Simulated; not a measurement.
A geometry optimisation was started from the structure below. [CH3O]+ (intended: SMILES C=[OH+]), every atom displaced at random, sigma 0.10 A.

```xyz
5

C     -0.2264     0.0729    -0.0112
O      0.6643    -0.3916    -0.0386
H     -1.4105    -0.7794     0.0950
H     -0.4524     1.1160    -0.0979
H      1.4250    -0.0180     0.0528
```
Charge +1, spin multiplicity 1.

Question: Does this structure survive relaxation with PBE/def2-TZVP, restricted, and what comes out?

Answer: After 9 energy evaluations the energy has fallen by 122.0 kcal/mol and the intended bonds are there. Against the start: Newly counted as bonds: C1–H3 (1.46 → 1.10 Å). The end point (Cs): minimum.

Final geometry:
```xyz
5

C     -0.4113     0.0218    -0.0010
O      0.7049    -0.5480     0.0409
H     -1.2841    -0.6436     0.0515
H     -0.5045     1.1157    -0.0848
H      1.4950     0.0539    -0.0065
```

Bonds are judged by distance (1.2 times the sum of covalent radii, 1.32 for bridging hydrogen, 1.5 where pieces are held stiffly; atoms across a flat four-ring of two O, N, S or halogen bridges, and doubly bridged s-block atoms, are not joined).
